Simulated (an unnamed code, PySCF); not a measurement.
Species: propane, C₃H₈, net charge 0, singlet state. SMILES: CCC
Geometry: optimised at B3LYP-D3(BJ)/def2-TZVP (unnamed code).

Wanted: enthalpy of formation at 298 K, in kcal/mol. Set-up: 6-311+G** with 5d; non-relativistic; open shells spin-unrestricted; spin-orbit terms left out; no dispersion term unless named. Ab initio and DFT rows: single points at B3LYP-D3(BJ) geometries (unnamed code), with unscaled harmonic terms from B3LYP/6-31G* at its own minima, enthalpies of formation by atomisation with measured atoms.

| species | coefficient | E at B3LYP/6-311+G** (unnamed code), Eh | E at M06-2X/def2-TZVPD (PySCF), Eh | H(298 K) - E, kcal/mol |
|---|---|---|---|---|
| CCC | +1 | -119.18103 | -119.11202 | 68.75 |
| C atom | -3 | -37.85727 | -37.84258 | - |
| H atom | -8 | -0.50216 | -0.49815 | - |

The atoms take no thermal term, since their enthalpies of formation at 0 K are used: the result is the sum of coefficient times E, plus the molecule's thermal term, plus number times (enthalpy of formation minus H(298) - H(0)) over the atoms. Measured values of the atoms (G2/97 table in ASE), kcal/mol:

```csv
atom,number,enthalpy of formation of the gas at 0 K,H(298) - H(0) of the element's standard state
C,3,169.98,0.25
H,8,51.63,1.01
```

Measured values: Active Thermochemical Tables 1.112 (ions: stationary electron), as tabulated in the package chemicals; they hold spin-orbit and core effects, anharmonicity.  Value to compare with, the measured value: -24.9 kcal/mol. 1 Eh = 627.5095 kcal/mol.

**Question.** Work the quantity out at each level, and compare with the measured value.

**Answer.** 
- B3LYP/6-311+G**: the sum of coefficient times E is -1.59194 Eh, or -998.96 kcal/mol; the thermal terms add 68.75; the atoms' measured terms add 914.15. Result: -16.1 kcal/mol. Its error against the measured value is 8.8 kcal/mol.
- M06-2X/def2-TZVPD: the sum of coefficient times E is -1.59908 Eh, or -1003.44 kcal/mol; the thermal terms add 68.75; the atoms' measured terms add 914.15. Result: -20.5 kcal/mol. Its error against the measured value is 4.4 kcal/mol.
